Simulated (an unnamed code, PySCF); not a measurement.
Wanted: the gas-phase enthalpy of formation of [SiH3]c1ccccc1 at 298 K. Reaction (SMILES): [SiH3]c1ccccc1 [phenylsilane] + 7 C (CH4) → 3 C=C (C2H4) + 3 CC (C2H6) + C[SiH3] [methylsilane]; bond separation energy.

Structures are relaxed separately at B3LYP-D3(BJ)/def2-TZVP in the unnamed code. Correlated levels leave the core frozen unless marked. Open shells are spin-unrestricted. No spin-orbit coupling. Non-relativistic. Basis-set limits of correlation are two-point, X^-3; Hartree-Fock from the larger set. [CCSD(T)-MP2]/basis is that difference in the basis named. Unstable Hartree-Fock reference: [SiH3]c1ccccc1. Thermal terms are rigid-rotor harmonic-oscillator values from B3LYP-D3(BJ) frequencies (unnamed code or PySCF) at 298.15 K and 1 atm. 1 Eh = 627.5095 kcal/mol. PBE is always shown; the other two functionals were drawn at random. The atomisation route leaves out scalar relativity and anharmonic zero-point terms, the atoms' spin-orbit terms, and in the frozen-core level the core correlation. Atomic data: G2/97 table in ASE, which holds older values for B and Si.

Tabulated enthalpies of formation of the partners: C (CH4) -17.8 kcal/mol, ATcT 1.112; C=C (C2H4) 12.6 kcal/mol, ATcT 1.112; CC (C2H6) -20.0 kcal/mol, ATcT 1.112; C[SiH3] -7.0 kcal/mol, G2/97 table. G2/97 and CRC values are older and not checked against later work.

| level | computed ΔH of the reaction (kcal/mol) | ΔHf by atomisation and measured atoms (kcal/mol) |
|---|---|---|
| PBE/def2-TZVPD (unnamed code) | 68.1 | -4.6 |
| wB97M-V/def2-TZVPD (unnamed code) | 64.7 | 27.0 |
| wB97X-V/def2-TZVPD (unnamed code) | 64.3 | 28.2 |
| RI-MP2/CBS(cc-pV(T+d)Z,cc-pV(Q+d)Z)+[CCSD(T)-MP2]/cc-pV(T+d)Z (unnamed code) | 64.8 | 32.1 |

Derive ΔHf from the reaction at each level, and compare how far the levels part by the two routes.


The partners sum to 95.4 kcal/mol (products minus other reactants), so ΔHf = (95.4 - ΔH):
- PBE/def2-TZVPD: 27.3
- wB97M-V/def2-TZVPD: 30.7
- wB97X-V/def2-TZVPD: 31.1
- RI-MP2/CBS(cc-pV(T+d)Z,cc-pV(Q+d)Z)+[CCSD(T)-MP2]/cc-pV(T+d)Z: 30.6
All levels span 3.8 kcal/mol by the reaction and 36.7 by atomisation; without PBE they span 0.5 and 5.1. The target has no sound value in the tables used.
